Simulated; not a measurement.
The input (input.yaml):

```yaml
crystal:
  periodic: [false, false, false]
  atoms:
    - { symbol: C, position_ang: [-0.789862, 0.49572, -0.523693] }
    - { symbol: C, position_ang: [0.07852, -0.651745, -0.018269] }
    - { symbol: "N", position_ang: [1.192493, -0.26588, 0.829155] }
    - { symbol: H, position_ang: [-1.597912, 0.12689, -1.148037] }
    - { symbol: H, position_ang: [-0.205105, 1.195672, -1.11317] }
    - { symbol: H, position_ang: [-1.230559, 1.043838, 0.303768] }
    - { symbol: H, position_ang: [0.479277, -1.202179, -0.862803] }
    - { symbol: H, position_ang: [-0.534678, -1.352321, 0.53851] }
    - { symbol: H, position_ang: [0.875253, 0.209063, 1.649009] }
    - { symbol: H, position_ang: [1.815773, 0.349744, 0.34863] }
basis:
  gaussian: { orbitals: def2-TZVP }
hamiltonian:
  xc: hf
neb:
  order_check: false
  images: 5
  f_tol: 0.03
  max_iterations: 60
  final_atoms:
    - { symbol: C, position_ang: [-0.80245515, 0.50796925, -0.63730785] }
    - { symbol: C, position_ang: [0.06689877, -0.55695402, 0.00947403] }
    - { symbol: "N", position_ang: [1.22688262, 0.04254285, 0.64824432] }
    - { symbol: H, position_ang: [-1.65902054, 0.05915227, -1.12854302] }
    - { symbol: H, position_ang: [-0.23516047, 1.06889167, -1.37042647] }
    - { symbol: H, position_ang: [-1.17614993, 1.20775734, 0.10487235] }
    - { symbol: H, position_ang: [0.42478437, -1.2407427, -0.75279489] }
    - { symbol: H, position_ang: [-0.53966118, -1.14491423, 0.69971555] }
    - { symbol: H, position_ang: [1.8237333, -0.65312009, 1.04373692] }
    - { symbol: H, position_ang: [0.95334822, 0.65821967, 1.38612907] }
  initial_path:
    images:
      - { positions_ang: [[-0.789862, 0.49572, -0.523693], [0.07852, -0.651745, -0.018269], [1.192493, -0.26588, 0.829155], [-1.597912, 0.12689, -1.148037], [-0.205105, 1.195672, -1.11317], [-1.230559, 1.043838, 0.303768], [0.479277, -1.202179, -0.862803], [-0.534678, -1.352321, 0.53851], [0.875253, 0.209063, 1.649009], [1.815773, 0.349744, 0.34863]] }
      - { positions_ang: [[-0.76348009, 0.48387708, -0.53919859], [0.06966792, -0.65143497, -0.02006713], [1.19955278, -0.23231069, 0.77034929], [-1.5898165, 0.1285008, -1.13439212], [-0.19513246, 1.15632153, -1.18334968], [-1.18352759, 1.09465053, 0.27173813], [0.44677752, -1.24142828, -0.85246287], [-0.52838542, -1.3062397, 0.58058873], [0.99428932, -0.00130286, 1.65974002], [1.63325451, 0.51816857, 0.45015421]] }
      - { positions_ang: [[-0.73709818, 0.47203415, -0.55470418], [0.06081585, -0.65112495, -0.02186527], [1.20661255, -0.19874137, 0.71154359], [-1.58172099, 0.13011161, -1.12074724], [-0.18515992, 1.11697105, -1.25352935], [-1.13649618, 1.14546306, 0.23970826], [0.41427805, -1.28067757, -0.84212274], [-0.52209284, -1.2601584, 0.62266746], [1.11332564, -0.21166871, 1.67047104], [1.45073602, 0.68659313, 0.55167842]] }
      - { positions_ang: [[-0.71071627, 0.46019123, -0.57020977], [0.05196377, -0.65081492, -0.0236634], [1.21367233, -0.16517206, 0.65273788], [-1.57362549, 0.13172241, -1.10710235], [-0.17518738, 1.07762058, -1.32370903], [-1.08946476, 1.1962756, 0.20767839], [0.38177857, -1.31992685, -0.83178261], [-0.51580026, -1.2140771, 0.6647462], [1.23236196, -0.42203457, 1.68120206], [1.26821753, 0.8550177, 0.65320263]] }
      - { positions_ang: [[-0.7412959, 0.47611723, -0.5925758], [0.05694211, -0.61952795, -0.01261759], [1.21807576, -0.09593376, 0.65124003], [-1.6020905, 0.10753236, -1.11424924], [-0.19517841, 1.07471094, -1.33928151], [-1.11835982, 1.20010284, 0.17340971], [0.39611384, -1.29353213, -0.80545337], [-0.5237539, -1.19102281, 0.67640265], [1.42948574, -0.49906308, 1.46871368], [1.16326109, 0.78941836, 0.89751144]] }
      - { positions_ang: [[-0.77187553, 0.49204324, -0.61494182], [0.06192044, -0.58824099, -0.00157178], [1.22247919, -0.02669545, 0.64974217], [-1.63055552, 0.08334232, -1.12139613], [-0.21516944, 1.0718013, -1.35485399], [-1.14725488, 1.20393009, 0.13914103], [0.4104491, -1.26713742, -0.77912413], [-0.53170754, -1.16796852, 0.6880591], [1.62660952, -0.57609159, 1.2562253], [1.05830465, 0.72381902, 1.14182025]] }
      - { positions_ang: [[-0.80245515, 0.50796925, -0.63730785], [0.06689877, -0.55695402, 0.00947403], [1.22688262, 0.04254285, 0.64824432], [-1.65902054, 0.05915227, -1.12854302], [-0.23516047, 1.06889167, -1.37042647], [-1.17614993, 1.20775734, 0.10487235], [0.42478437, -1.2407427, -0.75279489], [-0.53966118, -1.14491423, 0.69971555], [1.8237333, -0.65312009, 1.04373692], [0.95334822, 0.65821967, 1.38612907]] }
```

Command:

```bash
$ dft run input.yaml --threads 2 --pin off --max-ram 3072MiB --backend cpu --events-out ev --progress --plain --runs-dir out
```

Hardware: 2 threads of Arm Neoverse V1, with other jobs on the host.

**Question.** Roughly how long does this run take, and how much memory?

**Answer.** 26 s, with a peak of 0.22 GiB, for 5 band iterations.
